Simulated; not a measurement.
Input file:

```yaml
crystal:
  periodic: [false, false, false]
  atoms:
    - {symbol: C, position_ang: [0.000000, 0.000000, 0.044733]}
    - {symbol: C, position_ang: [0.000000, 0.000000, -1.155483]}
    - {symbol: H, position_ang: [0.000000, 0.000000, 1.110750]}
basis:
  gaussian: {orbitals: cc-pVTZ}
magnetization: {spin_polarized: true, initial_magnetization: 1}
correlation: {method: ccsdt_q, electrons: outside_noble_gas}
```

```sh
$ dft run in.yaml --threads 2 --pin off --events-out ev --progress --plain --max-ram 24576MiB --backend cuda --devices 0, --max-vram 18GiB
```

(1) Roughly how long does this take on 2 threads of AMD EPYC 7R13 with a shared H100 80 GB, shared host, and how much host memory?

```
865 factors; integrals over basis functions are off by at most 1.7e-7 eV
mean field evaluation 1: about -2070.7839 eV, gradient 1.5e1 eV
mean field evaluation 2: about -2070.7886 eV, gradient 1.5e1 eV
mean field evaluation 4: about -2072.4819 eV, gradient 3.4e0 eV
mean field evaluation 8: about -2072.8131 eV, gradient 8.6e-1 eV
mean field evaluation 16: about -2072.1701 eV, gradient 6.9e0 eV
mean field evaluation 32: about -2072.4046 eV, gradient 3.2e-6 eV
mean field evaluation 64: about -2072.3543 eV, gradient 7.7e-1 eV
mean field evaluation 96: about -2072.4039 eV, gradient 8.9e-2 eV
mean field evaluation 128: about -2072.4045 eV, gradient 5.1e-2 eV
mean field -2072.89321375 eV, -76.1774205479 hartree, gradient 8.9e-6 eV, S^2 1.107658; 7 other end points of the search recorded, 0 dependent functions left out
determinant -2072.89321375 eV, -76.1774205479 hartree, with singles and doubles -2080.40702941 eV, -76.4535481804 hartree
determinant -2072.42054554 eV, -76.1600503116 hartree, with singles and doubles -2079.87174950 eV, -76.4338770064 hartree
determinant -2072.40461679 eV, -76.1594649406 hartree, with singles and doubles -2079.80202496 eV, -76.4313146770 hartree
determinant -2072.36441144 eV, -76.1579874215 hartree, with singles and doubles -2080.21642278 eV, -76.4465435158 hartree
determinant -2072.89321375 eV, -76.1774205479 hartree, with singles and doubles -2080.37959378 eV, -76.4525399395 hartree
determinant -2072.42054554 eV, -76.1600503116 hartree, with singles and doubles -2079.70476356 eV, -76.4277403865 hartree
determinant -2072.36441144 eV, -76.1579874215 hartree, with singles and doubles -2080.35790932 eV, -76.4517430503 hartree
2 core orbitals not correlated: weight in the atoms' cores, before any rotation towards them, 1.000 or more for the frozen orbitals, at most 0.000 for the correlated occupied ones
reference -2072.89321375 eV, -76.1774205479 hartree; 5, 4 occupied and 67, 68 virtual orbitals, 865 factors
second order -6.59111953 eV of doubles, -0.00000000 eV of singles
cycle   1  -6.83598354 eV  change   -2.4e-1 eV  update   1.0e-1
cycle   2  -7.40767253 eV  change   -5.7e-1 eV  update   5.8e-2
cycle   3  -7.96031021 eV  change   -5.5e-1 eV  update   4.6e-2
cycle   4  -7.84891989 eV  change    1.1e-1 eV  update   2.2e-2
cycle   5  -7.88829205 eV  change   -3.9e-2 eV  update   1.0e-2
cycle   6  -7.92515038 eV  change   -3.7e-2 eV  update   5.3e-3
cycle   7  -7.91608976 eV  change    9.1e-3 eV  update   3.4e-3
cycle   8  -7.91510543 eV  change    9.8e-4 eV  update   2.0e-3
cycle   9  -7.92187466 eV  change   -6.8e-3 eV  update   7.6e-4
cycle  10  -7.92079190 eV  change    1.1e-3 eV  update   2.9e-4
cycle  11  -7.92149936 eV  change   -7.1e-4 eV  update   1.3e-4
cycle  12  -7.92173825 eV  change   -2.4e-4 eV  update   5.6e-5
cycle  13  -7.92175402 eV  change   -1.6e-5 eV  update   3.1e-5
cycle  14  -7.92181200 eV  change   -5.8e-5 eV  update   1.6e-5
cycle  15  -7.92179926 eV  change    1.3e-5 eV  update   6.3e-6
cycle  16  -7.92179163 eV  change    7.6e-6 eV  update   2.8e-6
cycle  17  -7.92179133 eV  change    2.9e-7 eV  update   1.5e-6
cycle  18  -7.92178804 eV  change    3.3e-6 eV  update   6.9e-7
cycle  19  -7.92178707 eV  change    9.7e-7 eV  update   3.8e-7
perturbative correction -0.03179469 eV, -0.0011684335 hartree
Total energy: -2080.84679552 eV, -76.4697092866 hartree
```

## Answers

(1) 11 s wall and 0.85 GiB.
